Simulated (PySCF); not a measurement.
# triplet C5H6: levels of theory compared

We compute a comparison of 6 runs (UB3LYP/6-31G*, UBLYP/6-31G*, UCAM-B3LYP/6-31G*, UM06-2X/6-31G*, UM06-L/6-31G*, UTPSS/6-31G*) of triplet C5H6. Input form: a Python script.

The calculation is run with PySCF 2.14.0.

3 further runs of the same task are left out: 3 set aside as unsound or not needed. Runs told in other sessions of the task aren't counted.

## Step 1: Starting point

The species is C5H6 (11 atoms), meant as a triplet with charge 0. SMILES of the parent species: `C1=CCC=C1`. Geometry: relaxed at PBE0-D4/def2-TZVP. That shape belongs to the parent species and isn't relaxed for this state.

Bond lengths: C1–C2 1.342 Å, C2–C3 1.493 Å, C3–C4 1.493 Å, C1–C5 1.460 Å, C4–C5 1.342 Å, C1–H6 1.082 Å, C2–H7 1.081 Å, C3–H8 1.098 Å, C3–H9 1.098 Å, C4–H10 1.081 Å, C5–H11 1.082 Å. Some angles: C1–C2–C3 109.1°, C2–C1–C5 109.2°, C2–C3–C4 103.4°, C3–C4–C5 109.1°, C1–C5–C4 109.2°, C1–C2–H7 126.8°, C3–C2–H7 124.1°, C2–C1–H6 126.1°, C5–C1–H6 124.7°, C2–C3–H8 112.0°.

## Step 2: A single-point energy at UB3LYP/6-31G(d) (spherical functions) (run 1)

Contents of job.py:

```python
from pyscf import gto, dft

mol = gto.Mole()
mol.atom = '''
C   -1.190900   0.435600  -0.253200
C   -0.728000   0.015400   0.934400
C    0.696000  -0.404800   0.781800
C    0.975900  -0.162000  -0.664000
C   -0.129400   0.325400  -1.248800
H   -2.189500   0.800700  -0.455900
H   -1.275300  -0.023600   1.866100
H    0.845500  -1.456900   1.058000
H    1.366100   0.173100   1.432000
H    1.927600  -0.357200  -1.138600
H   -0.232600   0.597500  -2.291400
'''
mol.charge = 0
mol.verbose = 3
mol.basis = '6-31g*'
mol.max_memory = 1860
mol.spin = 2
mol.build()

mf = dft.UKS(mol)
mf.xc = 'b3lyp'
mf.grids.level = 5
mf.conv_tol = 1e-10
mf.kernel()
if not mf.converged:
    mf = mf.newton().run(mf.mo_coeff, mf.mo_occ)

e_final = mf.e_tot
print('E(%s) = %.9f' % ('B3LYP', e_final))
```

Started as:

```console
$ OMP_NUM_THREADS=1 python job.py
```

The log of the run:

```text
<dir> SyntaxWarning: invalid escape sequence '\W'
  S = {(paw_set(r)[0], bool(re.search(r"spin_orbit\W+true|paw_fr", str((r.get("files") or {}).get("input") or "")) or re.search("(?i)spin.orbit\W+(value\W+)?(true|yes)|value\W+spin-orbit", json.dumps(r.get("inputs"), default=str)))) for r in records}

WARN: HOMO -0.101417757774468 >= LUMO -0.270410751047345

WARN: HOMO -0.0352489368376103 >= LUMO -0.0718178561717728

WARN: HOMO -0.0920206358200466 >= LUMO -0.132430408001028

WARN: HOMO -0.0942724788240836 >= LUMO -0.130923839656571

WARN: HOMO -0.0937650789363045 >= LUMO -0.129016138741251

WARN: HOMO -0.0940578114785535 >= LUMO -0.129137139779828

WARN: HOMO -0.0941231057413159 >= LUMO -0.128990843242953

WARN: HOMO -0.0941153393684742 >= LUMO -0.128973407422346

WARN: HOMO -0.0941156969181063 >= LUMO -0.128977619120457

WARN: HOMO -0.0941166651842744 >= LUMO -0.128981994999021

WARN: HOMO -0.0941162865311354 >= LUMO -0.128983462900512

WARN: HOMO -0.0941165147217964 >= LUMO -0.128983596326453

WARN: HOMO -0.0941165195933085 >= LUMO -0.128983536801456

converged SCF energy = -193.978057373616  <S^2> = 2.0058945  2S+1 = 3.0039271
E(B3LYP) = -193.978057374
```

Wall time 44 s (1 thread of Arm Neoverse V1, shared host); peak memory 0.44 GiB.

## Step 3: The energy at UBLYP/6-31G(d) (spherical functions) (run 2)

Contents of run.py:

```python
from pyscf import gto, dft

system = gto.Mole()
system.atom = '''
C       -1.190900       0.435600      -0.253200
C       -0.728000       0.015400       0.934400
C        0.696000      -0.404800       0.781800
C        0.975900      -0.162000      -0.664000
C       -0.129400       0.325400      -1.248800
H       -2.189500       0.800700      -0.455900
H       -1.275300      -0.023600       1.866100
H        0.845500      -1.456900       1.058000
H        1.366100       0.173100       1.432000
H        1.927600      -0.357200      -1.138600
H       -0.232600       0.597500      -2.291400
'''
system.spin = 2
system.verbose = 3
system.basis = '6-31g*'
system.max_memory = 1860
system.charge = 0
system.build()

ks = dft.UKS(system, xc='blyp')
ks.grids.level = 5
ks.conv_tol = 1e-10
ks.kernel()
if not ks.converged:
    ks = ks.newton().run(ks.mo_coeff, ks.mo_occ)

etot = ks.e_tot
print('E = %.10f Eh' % etot)
```

Started as:

```console
$ OMP_NUM_THREADS=1 python run.py
```

The log of the run:

```text
<dir> SyntaxWarning: invalid escape sequence '\W'
  S = {(paw_set(r)[0], bool(re.search(r"spin_orbit\W+true|paw_fr", str((r.get("files") or {}).get("input") or "")) or re.search("(?i)spin.orbit\W+(value\W+)?(true|yes)|value\W+spin-orbit", json.dumps(r.get("inputs"), default=str)))) for r in records}

WARN: HOMO -0.115860354179022 >= LUMO -0.27001888837107

WARN: HOMO 0.0216991618340483 >= LUMO -0.068578495919164

WARN: HOMO -0.0568494644447259 >= LUMO -0.155151561949805

WARN: HOMO -0.0588468962689728 >= LUMO -0.154799175954128

WARN: HOMO -0.0580481659797014 >= LUMO -0.15278006114781

WARN: HOMO -0.0583840209348514 >= LUMO -0.153091804554208

WARN: HOMO -0.0584584688302647 >= LUMO -0.153079473190745

WARN: HOMO -0.0584606998503681 >= LUMO -0.153061468859111

WARN: HOMO -0.0584526915442898 >= LUMO -0.153044651273932

WARN: HOMO -0.0584521733233614 >= LUMO -0.153041995068469

WARN: HOMO -0.0584496493070534 >= LUMO -0.153041719029738

WARN: HOMO -0.0584512512369799 >= LUMO -0.153043210356179

WARN: HOMO -0.058450089680008 >= LUMO -0.153042079528352

converged SCF energy = -193.870989487907  <S^2> = 2.0043188  2S+1 = 3.0028778
E = -193.8709894879 Eh
```

Run time: 43 s. Hardware: 1 thread of Arm Neoverse V1, shared host; peak memory 0.44 GiB.

Runs 3 to 5 aren't shown in full; the table further down has their settings and results.

## Step 4: A single-point energy at UTPSS/6-31G(d) (spherical functions) (run 6)

Contents of input.py:

```python
from pyscf import gto, dft

mol = gto.M(
    atom=[
    ('C', (-1.190900, 0.435600, -0.253200)),
    ('C', (-0.728000, 0.015400, 0.934400)),
    ('C', (0.696000, -0.404800, 0.781800)),
    ('C', (0.975900, -0.162000, -0.664000)),
    ('C', (-0.129400, 0.325400, -1.248800)),
    ('H', (-2.189500, 0.800700, -0.455900)),
    ('H', (-1.275300, -0.023600, 1.866100)),
    ('H', (0.845500, -1.456900, 1.058000)),
    ('H', (1.366100, 0.173100, 1.432000)),
    ('H', (1.927600, -0.357200, -1.138600)),
    ('H', (-0.232600, 0.597500, -2.291400)),
],
    verbose=3,
    basis='6-31g*',
    charge=0,
    spin=2,
    max_memory=1860,
)

ks = dft.UKS(mol, xc='tpss')
ks.grids.level = 5
ks.conv_tol = 1e-10
ks.kernel()
if not ks.converged:
    ks = ks.newton().run(ks.mo_coeff, ks.mo_occ)

e_tot = ks.e_tot
print('E = %.10f Eh' % e_tot)
```

Started as:

```console
$ OMP_NUM_THREADS=1 python input.py
```

The log of the run:

```text
<dir> SyntaxWarning: invalid escape sequence '\W'
  S = {(paw_set(r)[0], bool(re.search(r"spin_orbit\W+true|paw_fr", str((r.get("files") or {}).get("input") or "")) or re.search("(?i)spin.orbit\W+(value\W+)?(true|yes)|value\W+spin-orbit", json.dumps(r.get("inputs"), default=str)))) for r in records}

WARN: HOMO -0.120805348099486 >= LUMO -0.279919292009946

WARN: HOMO 0.00160211418833045 >= LUMO -0.0797400894403744

WARN: HOMO -0.0669020796325506 >= LUMO -0.154031624710137

WARN: HOMO -0.0693322792129276 >= LUMO -0.15290065186948

WARN: HOMO -0.0685830237980807 >= LUMO -0.150477572044097

WARN: HOMO -0.0689423545477856 >= LUMO -0.150756245312031

WARN: HOMO -0.0689893689748309 >= LUMO -0.150625127837061

WARN: HOMO -0.0689893427620949 >= LUMO -0.150610577293896

WARN: HOMO -0.068986331507876 >= LUMO -0.150604866267384

WARN: HOMO -0.0689847802191212 >= LUMO -0.150606743554325

WARN: HOMO -0.0689837250282999 >= LUMO -0.150607668195403

WARN: HOMO -0.0689863930296752 >= LUMO -0.150610307915766

WARN: HOMO -0.068983457209673 >= LUMO -0.150607130963689

converged SCF energy = -194.018172578764  <S^2> = 2.0066785  2S+1 = 3.004449
E = -194.0181725788 Eh
```

Run time: 98 s. Hardware: 1 thread of Arm Neoverse V1, shared host; peak memory 0.5 GiB.

## Step 5: The series

```tsv
run	level	energy (Eh)	dipole moment (D)	HOMO energy (eV)	⟨S²⟩	wall time
1	UB3LYP/6-31G* (spherical functions)	-193.978057	0.01	-2.56	2.006	44 s
2	UBLYP/6-31G* (spherical functions)	-193.870989	0.01	-1.59	2.004	43 s
3	UCAM-B3LYP/6-31G* (spherical functions)	-193.855501	0.00	-3.96	2.007	59 s
4	UM06-2X/6-31G* (spherical functions)	-193.872494	0.08	-3.63	2.007	96 s
5	UM06-L/6-31G* (spherical functions)	-193.948506	0.03	-2.03	2.010	95 s
6	UTPSS/6-31G* (spherical functions)	-194.018173	0.01	-1.88	2.007	98 s
```

## Step 6: What came out

```
                                 quantity          value
                      run 6: total energy  -194.01817 Eh
                     run 6: dipole moment         0.01 D
run 6: HOMO energy (highest over α and β)       -1.88 eV
                              run 6: ⟨S²⟩          2.007
```

**Reading.** The dipole moment (its size) runs from 0.00 D (UCAM-B3LYP/6-31G*) to 0.08 D (UM06-2X/6-31G*). Totals of different functionals can't be ranked against each other. All runs together took 7.2 min, the longest 98 s.
